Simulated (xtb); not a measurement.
Intended: H$_{3}$Si, charge -1, singlet, at the geometry of the source list, GFN2-xTB with ALPB(water) (xtb 6.7.1).

xtb was given this input:
```
$ xtb mol.xyz --gfn 2 --chrg 0 --uhf 0 --alpb water --json

# file mol.xyz
4

Si     0.21403400     0.21403400     0.21403400
H     -0.64210100    -0.64210100     1.07016900
H     -0.64210100     1.07016900    -0.64210100
H      1.07016900    -0.64210100    -0.64210100
```

The log (banner, timings and long lists left out):

```
   ID    Z sym.   atoms
    1   14 Si     1
    2    1 H      2-4

           -------------------------------------------------
          |                Calculation Setup                |
           -------------------------------------------------

           -------------------------------------------------
          |                 G F N 2 - x T B                 |
           -------------------------------------------------

      * Solvation model:               ALPB
        Solvent                        water
        Parameter file                 internal GFN2-xTB/ALPB
        Dielectric constant                8.0200E+01
        Reference state                gsolv [1 M gas/solution]
        Free energy shift                  1.0808E-03 Eh       6.7819E-01 kcal/mol
        Temperature                        2.9815E+02 K
        Density                            1.0000E+00 kg/L
        Solvent mass                       1.8000E+01 g/mol
        Interaction kernel             P16
        Born radius scaling (c1)           1.4744E+00
        Born radii integrator          GBOBC
        Born offset                        0.0000E+00 a0       0.0000E+00 AA
        H-bond correction              true
        Ion screening                  false
        Surface tension                    1.0000E-05 Eh       1.5569E+01 dyn/cm
        Grid points                               230 per atom

          ...................................................
          :                      SETUP                      :
          :.................................................:
          :  # basis functions                  13          :
          :  # atomic orbitals                  12          :
          :  # shells                            6          :
          :  # electrons                         7          :
          :  max. iterations                   250          :
          :  Hamiltonian                  GFN2-xTB          :
          :  restarted?                      false          :
          :  GBSA solvation                   true          :
          :  PC potential                    false          :
          :  electronic temp.          300.0000000     K    :
          :  accuracy                    1.0000000          :
          :  -> integral cutoff          0.2500000E+02      :
          :  -> integral neglect         0.1000000E-07      :
          :  -> SCF convergence          0.1000000E-05 Eh   :
[...]
         :: total energy              -3.184706505142 Eh    ::
[...]
         9                         -0.0900264              -2.4497
        10                          0.4337764              11.8037
        11                          0.6394341              17.3999
        12                          0.6394341              17.3999
      -------------------------------------------------------------
                  HL-Gap            0.1127437 Eh            3.0679 eV
             Fermi-level           -0.2980141 Eh           -8.1094 eV

     #   Z          covCN         q      C6AA      α(0)
     1  14 Si       2.737     0.355   181.281    29.569
     2   1 H        0.912    -0.118     6.251     3.911
     3   1 H        0.912    -0.118     6.251     3.911
     4   1 H        0.912    -0.118     6.251     3.911

 Mol. C6AA /au·bohr⁶  :        431.010325
 Mol. C8AA /au·bohr⁸  :      19335.482434
 Mol. α(0) /au        :         41.300775

Wiberg/Mayer (AO) data.
largest (>0.10) Wiberg bond orders for each atom

 ---------------------------------------------------------------------------
     #   Z sym  total        # sym  WBO       # sym  WBO       # sym  WBO
 ---------------------------------------------------------------------------
     1  14 Si   2.681 --     3 H    0.894     2 H    0.894     4 H    0.894
     2   1 H    0.985 --     1 Si   0.894
     3   1 H    0.985 --     1 Si   0.894
     4   1 H    0.985 --     1 Si   0.894
 ---------------------------------------------------------------------------

Topologies differ in total number of bonds
Writing topology from bond orders to xtbtopo.mol

molecular dipole:
                 x           y           z       tot (Debye)
 q only:        0.191       0.191       0.191
   full:        0.068       0.068       0.068       0.298
molecular quadrupole (traceless):
                xx          xy          yy          xz          yz          zz
 q only:       -0.000       0.696       0.000       0.696       0.696       0.000
  q+dip:        0.000       0.215      -0.000       0.215       0.215       0.000
   full:        0.000       0.255      -0.000       0.255       0.255       0.000

           -------------------------------------------------
          | TOTAL ENERGY               -3.184706505142 Eh   |
          | GRADIENT NORM               0.017019515780 Eh/α |
          | HOMO-LUMO GAP               3.067911388682 eV   |
           -------------------------------------------------

normal termination of xtb
```

Task: Why isn't this the intended calculation, and what should change?

Result: The charge was typed as 0. The run ends without an error, but with the wrong result: -3.18471 Eh against -3.44994 Eh for the correct input (166.4 kcal/mol). Signs: gap 3.07 eV in place of 4.04 eV; gradient norm 0.017 Eh/bohr in place of 0.040 Eh/bohr. Mend: --chrg -1.
```diff
-$ xtb mol.xyz --gfn 2 --chrg 0 --uhf 0 --alpb water --json
+$ xtb mol.xyz --gfn 2 --chrg -1 --uhf 0 --alpb water --json
```
